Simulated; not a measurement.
Reaction (isomerisation): `O=COCF` → `OC(O)=CF`

Gas-phase electronic energies from the program, PBE0-D4/def2-TZVP geometries. CBS: MP2 limit from def2 TZ/QZ plus the TZ coupled-cluster correction, frozen cores. This one scheme is used for every species. DFT in def2-TZVPP. B3LYP here is the variant with VWN-RPA as its local correlation; programs differ in this. One conformer a species, not always the lowest.

| level | ΔE (kJ/mol) | difference from CCSD(T)/CBS |
| --- | --- | --- |
| PBE-D4 | 74.5 | -2.0 |
| r2SCAN-D4 | 78.3 | 1.8 |
| PBE0-D4 | 72.8 | -3.7 |
| B3LYP-D4 | 79.3 | 2.8 |
| ωB97X-V | 84.6 | 8.1 |
| ωB97M-V | 76.3 | -0.2 |
| B2PLYP | 85.5 | 9.0 |
| PBE | 74.6 | -1.9 |
| r2SCAN | 78.3 | 1.8 |
| PBE0 | 72.9 | -3.6 |
| B3LYP | 79.6 | 3.1 |
| HF/def2-TZVPP | 97.2 | 20.7 |
| MP2/def2-TZVPP | 87.0 | 10.5 |
| SCS-MP2/def2-TZVPP | 91.5 | 15.0 |
| CCSD/def2-TZVPP | 83.7 | 7.2 |
| CCSD(T)/def2-TZVPP | 84.5 | 8.0 |
| HF/def2-QZVPP | 96.5 | 20.0 |
| MP2/def2-QZVPP | 82.1 | 5.6 |
| SCS-MP2/def2-QZVPP | 86.6 | 10.1 |
| HF/CBS(def2) | 96.4 | 19.9 |
| MP2/CBS(def2) | 78.9 | 2.4 |
| CCSD/CBS(def2) | 75.6 | -0.9 |
| CCSD(T)/CBS | 76.5 | 0 |

Largest T1 diagnostic among the species: 0.015.

In def2-TZVPP, CCSD(T) changes the Hartree–Fock value by −12.7 kJ/mol (the triples alone add +0.9 kJ/mol) and MP2 changes it by −10.3 kJ/mol.

CCSD(T)/CBS has its own doubt, a few kJ/mol and more with outer-core shells, so smaller differences from it don't rank the levels.

Wall times of runs on species here (8 atoms): PBE-D4/def2-TZVPP single point (2 runs), 1.4 to 1.8 s each; B97M-V/def2-TZVPP single point, 4 s; MP2/def2-QZVPP single point, 12 s; PBE0-D4/def2-TZVP vibrational analysis, 64 s. They ran on 2 threads of AMD EPYC 7R13 or Intel Xeon Platinum 8581C. The hosts were shared, and the program was a development build.
